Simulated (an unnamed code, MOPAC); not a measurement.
Reaction (SMILES): C1CN1 → C1C[N]1 + H atom (the H-N bond breaks)

Wanted: bond dissociation energy (enthalpy at 298 K), in kcal/mol. Conventions: spin-orbit terms left out; 6-31G* and kin with 6d, 5d where marked; open shells spin-unrestricted; frozen cores in correlated levels; no dispersion term unless named; non-relativistic. CBS(X,Y): correlation extrapolated as X^-3; Hartree-Fock from the larger set. [CCSD(T)-MP2]/basis is that difference in the basis named. Ab initio and DFT rows: single points at B3LYP-D3(BJ) geometries (unnamed code), with unscaled harmonic terms from B3LYP/6-31G* (unnamed code) at its own minima. Semi-empirical rows: MOPAC heats of formation at their own minima for 298 K.

| species | coefficient | E at B3LYP/6-31G* (unnamed code), Eh | E at B3LYP/def2-TZVPD (unnamed code), Eh | H(298 K) - E, kcal/mol | heat of formation at PM6 (MOPAC), kcal/mol |
|---|---|---|---|---|---|
| C1CN1 | -1 | -133.91925 | -133.97855 | 46.86 | 29.56 |
| C1C[N]1 | +1 | -133.26819 | -133.32156 | 37.66 | 64.04 |
| H atom | +1 | -0.50027 | -0.50215 | 1.48 | 52.10 |

Coupled cluster (unnamed code) is a level with limits of its own, used here on species with T1 under 0.025 (0.045 for open shells) and stable references: RI-MP2/CBS(cc-pVTZ,cc-pVQZ)+[CCSD(T)-MP2]/cc-pVTZ. Value to compare with, RI-MP2/CBS(cc-pVTZ,cc-pVQZ)+[CCSD(T)-MP2]/cc-pVTZ (unnamed code): 94.7 kcal/mol. 1 Eh = 627.5095 kcal/mol.

Q: Compute it at each level from the table, and compare with RI-MP2/CBS(cc-pVTZ,cc-pVQZ)+[CCSD(T)-MP2]/cc-pVTZ (unnamed code).

A: 
- B3LYP/6-31G*: the sum of coefficient times E is 0.15079 Eh, or 94.62 kcal/mol; the thermal terms add -7.72. Result: 86.9 kcal/mol. Its difference against RI-MP2/CBS(cc-pVTZ,cc-pVQZ)+[CCSD(T)-MP2]/cc-pVTZ (unnamed code) is -7.8 kcal/mol.
- B3LYP/def2-TZVPD: the sum of coefficient times E is 0.15484 Eh, or 97.16 kcal/mol; the thermal terms add -7.72. Result: 89.4 kcal/mol. Its difference against RI-MP2/CBS(cc-pVTZ,cc-pVQZ)+[CCSD(T)-MP2]/cc-pVTZ (unnamed code) is -5.3 kcal/mol.
- PM6: the sum of coefficient times heat of formation is 86.58 kcal/mol; it needs no thermal term. Its difference against RI-MP2/CBS(cc-pVTZ,cc-pVQZ)+[CCSD(T)-MP2]/cc-pVTZ (unnamed code) is -8.1 kcal/mol.
